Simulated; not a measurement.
## Nudged elastic band run: AlH$_{3}$O$_{2}$

The input (input.yaml):

```yaml
crystal:
  periodic: [false, false, false]
  atoms:
    - { symbol: Al, position_ang: [-0.462606, 0.32908, -0.099866] }
    - { symbol: O, position_ang: [0.844402, 1.051521, 0.743749] }
    - { symbol: O, position_ang: [-0.513959, -1.286813, -0.672743] }
    - { symbol: H, position_ang: [0.17563, -1.961491, -0.587406] }
    - { symbol: H, position_ang: [-1.728139, 1.230258, -0.373025] }
    - { symbol: H, position_ang: [1.684772, 0.637347, 0.989192] }
magnetization:
  spin_polarized: true
basis:
  gaussian: { orbitals: def2-SVP }
hamiltonian:
  xc: pbe
  dispersion: d4
neb:
  order_check: false
  images: 5
  f_tol: 0.05
  max_iterations: 60
  spring: 20.0
  final_atoms:
    - { symbol: Al, position_ang: [-0.36131379, 0.21503012, -0.09238941] }
    - { symbol: O, position_ang: [1.13290939, 0.52799208, 0.69703537] }
    - { symbol: O, position_ang: [-0.62727812, -1.34642559, -0.74454575] }
    - { symbol: H, position_ang: [0.02938985, -2.05794375, -0.68784864] }
    - { symbol: H, position_ang: [-1.52652651, 1.27584813, -0.26474997] }
    - { symbol: H, position_ang: [1.35291918, 1.385401, 1.0923994] }
  initial_path:
    images:
      - { positions_ang: [[-0.462606, 0.32908, -0.099866], [0.844402, 1.051521, 0.743749], [-0.513959, -1.286813, -0.672743], [0.17563, -1.961491, -0.587406], [-1.728139, 1.230258, -0.373025], [1.684772, 0.637347, 0.989192]] }
      - { positions_ang: [[-0.62422372, 0.26519251, -0.18393379], [0.94055689, 0.82265563, 0.58151215], [-0.4883806, -1.31841157, -0.63248594], [0.30922237, -1.5493981, -0.43244901], [-1.77501426, 1.26296927, -0.36383518], [1.63793933, 0.51689425, 1.03109277]] }
      - { positions_ang: [[-0.78584145, 0.20130502, -0.26800158], [1.03671178, 0.59379026, 0.4192753], [-0.46280221, -1.35001014, -0.59222889], [0.44281474, -1.1373052, -0.27749202], [-1.82188952, 1.29568055, -0.35464535], [1.59110666, 0.3964415, 1.07299354]] }
      - { positions_ang: [[-0.94745917, 0.13741753, -0.35206938], [1.13286668, 0.36492489, 0.25703845], [-0.43722381, -1.3816087, -0.55197183], [0.5764071, -0.72521229, -0.12253503], [-1.86876478, 1.32839182, -0.34545553], [1.54427399, 0.27598876, 1.11489431]] }
      - { positions_ang: [[-0.75207738, 0.16328839, -0.26550939], [1.13288092, 0.41928062, 0.40370409], [-0.50057525, -1.369881, -0.61616314], [0.39406802, -1.16945611, -0.3109729], [-1.75468536, 1.31087726, -0.31855368], [1.48048905, 0.64579284, 1.10739601]] }
      - { positions_ang: [[-0.55669559, 0.18915926, -0.1789494], [1.13289515, 0.47363635, 0.55036973], [-0.56392668, -1.35815329, -0.68035444], [0.21172893, -1.61369993, -0.49941077], [-1.64060593, 1.2933627, -0.29165182], [1.41670411, 1.01559692, 1.09989771]] }
      - { positions_ang: [[-0.36131379, 0.21503012, -0.09238941], [1.13290939, 0.52799208, 0.69703537], [-0.62727812, -1.34642559, -0.74454575], [0.02938985, -2.05794375, -0.68784864], [-1.52652651, 1.27584813, -0.26474997], [1.35291918, 1.385401, 1.0923994]] }
```

Run as:

```bash
$ dft run input.yaml --threads 2 --pin off --max-ram 3072MiB --backend cpu --events-out ev --progress --plain --runs-dir out
```

Output, in part (warnings, iteration lines, the closing report on the highest movable image, with atoms numbered from 0):

```
NEB end point (image 0): max|allowed force component| = 3.019e-3 eV/Å (the criterion of neb.relax_end_points is 1.000e-2)
NEB end point (image 6): max|allowed force component| = 8.130e-3 eV/Å (the criterion of neb.relax_end_points is 1.000e-2)
NEB iter   1: max|band force component| = 1.291e1 eV/Å  barrier→ = 2.6177 eV  barrier← = 2.6361 eV  Δτ_max = 0.2000 Å  (178 SCF iters)
NEB iter   2: max|band force component| = 2.864e0 eV/Å  barrier→ = 2.1962 eV  barrier← = 2.2146 eV  Δτ_max = 0.2000 Å  (156 SCF iters)
NEB iter   3: max|band force component| = 2.528e0 eV/Å  barrier→ = 1.8728 eV  barrier← = 1.8912 eV  Δτ_max = 0.1469 Å  (149 SCF iters)
NEB iter   4: max|band force component| = 2.315e0 eV/Å  barrier→ = 1.6530 eV  barrier← = 1.6714 eV  Δτ_max = 0.1184 Å  (144 SCF iters)
NEB iter   5: max|band force component| = 2.056e0 eV/Å  barrier→ = 1.3663 eV  barrier← = 1.3847 eV  Δτ_max = 0.2000 Å  (138 SCF iters)
NEB iter   6: max|band force component| = 2.357e0 eV/Å  barrier→ = 1.0036 eV  barrier← = 1.0220 eV  Δτ_max = 0.0993 Å  (142 SCF iters)
NEB iter   7: max|band force component| = 1.930e0 eV/Å  barrier→ = 0.7744 eV  barrier← = 0.7928 eV  Δτ_max = 0.1584 Å  (131 SCF iters)
NEB iter   8: max|band force component| = 3.499e0 eV/Å  barrier→ = 0.7031 eV  barrier← = 0.7215 eV  Δτ_max = 0.0491 Å  (136 SCF iters)
NEB iter   9: max|band force component| = 3.578e0 eV/Å  barrier→ = 0.6446 eV  barrier← = 0.6630 eV  Δτ_max = 0.0708 Å  (136 SCF iters)
NEB iter  10: max|band force component| = 4.196e0 eV/Å  barrier→ = 0.5737 eV  barrier← = 0.5921 eV  Δτ_max = 0.0352 Å  (131 SCF iters)
NEB iter  11: max|band force component| = 4.292e0 eV/Å  barrier→ = 0.5390 eV  barrier← = 0.5574 eV  Δτ_max = 0.0336 Å  (130 SCF iters)
NEB iter  12: max|band force component| = 4.243e0 eV/Å  barrier→ = 0.4946 eV  barrier← = 0.5131 eV  Δτ_max = 0.0412 Å  (130 SCF iters)
NEB iter  13: max|band force component| = 4.299e0 eV/Å  barrier→ = 0.4599 eV  barrier← = 0.4783 eV  Δτ_max = 0.0317 Å  (132 SCF iters)
NEB iter  14: max|band force component| = 4.392e0 eV/Å  barrier→ = 0.4386 eV  barrier← = 0.4570 eV  Δτ_max = 0.1080 Å  (134 SCF iters)
NEB iter  15: max|band force component| = 5.167e0 eV/Å  barrier→ = 0.4019 eV  barrier← = 0.4203 eV  Δτ_max = 0.1845 Å  (132 SCF iters)
NEB iter  16: max|band force component| = 6.710e0 eV/Å  barrier→ = 0.4045 eV  barrier← = 0.4229 eV  Δτ_max = 0.1839 Å  (132 SCF iters)
NEB iter  17: max|band force component| = 8.420e0 eV/Å  barrier→ = 0.4446 eV  barrier← = 0.4630 eV  Δτ_max = 0.1853 Å  (135 SCF iters)
NEB iter  18: max|band force component| = 1.055e1 eV/Å  barrier→ = 0.5319 eV  barrier← = 0.5503 eV  Δτ_max = 0.1841 Å  (141 SCF iters)
NEB iter  19: max|band force component| = 1.273e1 eV/Å  barrier→ = 0.6844 eV  barrier← = 0.7028 eV  Δτ_max = 0.1594 Å  (144 SCF iters)
NEB iter  20: max|band force component| = 1.318e1 eV/Å  barrier→ = 0.6967 eV  barrier← = 0.7151 eV  Δτ_max = 0.1786 Å  (139 SCF iters)
NEB iter  21: max|band force component| = 7.257e0 eV/Å  barrier→ = 0.4083 eV  barrier← = 0.4267 eV  Δτ_max = 0.1887 Å  (145 SCF iters)
NEB iter  22: max|band force component| = 8.646e0 eV/Å  barrier→ = 0.5173 eV  barrier← = 0.5357 eV  Δτ_max = 0.0737 Å  (137 SCF iters)
NEB iter  23: max|band force component| = 8.935e0 eV/Å  barrier→ = 0.5462 eV  barrier← = 0.5646 eV  Δτ_max = 0.1280 Å  (134 SCF iters)
NEB iter  24: max|band force component| = 8.472e0 eV/Å  barrier→ = 0.4902 eV  barrier← = 0.5086 eV  Δτ_max = 0.1240 Å  (133 SCF iters)
NEB iter  25: max|band force component| = 7.737e0 eV/Å  barrier→ = 0.4198 eV  barrier← = 0.4383 eV  Δτ_max = 0.1850 Å  (135 SCF iters)
NEB iter  26: max|band force component| = 6.097e0 eV/Å  barrier→ = 0.3821 eV  barrier← = 0.4005 eV  Δτ_max = 0.1943 Å  (138 SCF iters)
NEB iter  27: max|band force component| = 7.884e0 eV/Å  barrier→ = 0.5640 eV  barrier← = 0.5824 eV  Δτ_max = 0.1245 Å  (151 SCF iters)
NEB iter  28: max|band force component| = 6.644e0 eV/Å  barrier→ = 0.4809 eV  barrier← = 0.4993 eV  Δτ_max = 0.1565 Å  (134 SCF iters)
NEB iter  29: max|band force component| = 3.786e0 eV/Å  barrier→ = 0.2900 eV  barrier← = 0.3084 eV  Δτ_max = 0.1812 Å  (138 SCF iters)
NEB iter  30: max|band force component| = 1.424e0 eV/Å  barrier→ = 0.1205 eV  barrier← = 0.1389 eV  Δτ_max = 0.1095 Å  (141 SCF iters)
NEB iter  31: max|band force component| = 3.163e-1 eV/Å  barrier→ = 0.0933 eV  barrier← = 0.1117 eV  CI = image 3  Δτ_max = 0.0751 Å  (136 SCF iters)
NEB iter  32: max|band force component| = 2.651e-1 eV/Å  barrier→ = 0.0890 eV  barrier← = 0.1074 eV  CI = image 3  Δτ_max = 0.0291 Å  (135 SCF iters)
NEB iter  33: max|band force component| = 1.745e-1 eV/Å  barrier→ = 0.0874 eV  barrier← = 0.1058 eV  CI = image 3  Δτ_max = 0.0221 Å  (141 SCF iters)
NEB iter  34: max|band force component| = 1.401e-1 eV/Å  barrier→ = 0.0866 eV  barrier← = 0.1050 eV  CI = image 3  Δτ_max = 0.0390 Å  (134 SCF iters)
NEB iter  35: max|band force component| = 6.764e-2 eV/Å  barrier→ = 0.0860 eV  barrier← = 0.1044 eV  CI = image 3  Δτ_max = 0.0191 Å  (135 SCF iters)
NEB iter  36: max|band force component| = 4.478e-2 eV/Å  barrier→ = 0.0858 eV  barrier← = 0.1042 eV  CI = image 3  Δτ_max = 0.0000 Å  (270 SCF iters)
Total energy: -10728.90248158 eV, -394.2798938869 hartree
Atom 0 at    -0.458860     0.239402    -0.044362 Å, force    -0.000030     0.001614     0.008169 eV/Å
Atom 1 at     0.831914     0.691806     0.975332 Å, force    -0.003919    -0.000201    -0.021299 eV/Å
Atom 2 at    -0.507653    -1.279096    -0.843453 Å, force     0.000292     0.005821     0.003078 eV/Å
Atom 3 at     0.194823    -1.941942    -0.752410 Å, force     0.001497    -0.003603    -0.000607 eV/Å
Atom 4 at    -1.740557     1.147886    -0.227592 Å, force     0.000239    -0.002086    -0.000498 eV/Å
Atom 5 at     1.680433     1.141846     0.892387 Å, force     0.001921    -0.001546     0.011157 eV/Å
Dipole moment:     0.485870     0.013210    -0.012900 e Å
```

The run converged. Another band between the same ends (5 images) ends at a top of the same energy, where a vibrational analysis finds 1 clearly imaginary mode.

Final band:

| image | path coordinate (Å) | energy (eV) |
| --- | --- | --- |
| 0 | 0.00 | 0.000 |
| 1 | 0.23 | 0.018 |
| 2 | 0.46 | 0.061 |
| 3 | 0.69 | 0.086 |
| 4 | 0.94 | 0.057 |
| 5 | 1.19 | 0.004 |
| 6 | 1.45 | -0.018 |

The run took 11 min on 2 threads of Intel(R) Xeon(R) Processor @ 2.50GHz (Skylake/Cascade Lake) (shared host), peak memory 0.13 GiB.
